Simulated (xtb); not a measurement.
xtb input (GFN2-xTB) for HCl in the triplet state, not its singlet ground state:

```bash
xtb mol.xyz --gfn 2 --ohess tight --chrg 0 --uhf 2
```
mol.xyz:
```
2

Cl     0.64700990    -0.00603625     0.02838415
H     -0.63499659     0.00574208    -0.00296566
```

End of the output (the bond comes apart during the optimisation, so the values are for a loose H···Cl pair whose one mode lies at 149 cm⁻¹):

```
           -------------------------------------------------
          | TOTAL ENERGY               -4.876360993987 Eh   |
          | TOTAL ENTHALPY             -4.872071508961 Eh   |
          | TOTAL FREE ENERGY          -4.895998750669 Eh   |
          | GRADIENT NORM               0.000053060111 Eh/α |
          | HOMO-LUMO GAP              10.120731002889 eV   |
           -------------------------------------------------
Note: The following floating-point exceptions are signalling: IEEE_UNDERFLOW_FLAG IEEE_DENORMAL
normal termination of xtb

------------------------------------------------------------------------
------------------------------------------------------------------------
 total:
 SCF:
 ANC optimizer:
 analytical hessian:
```
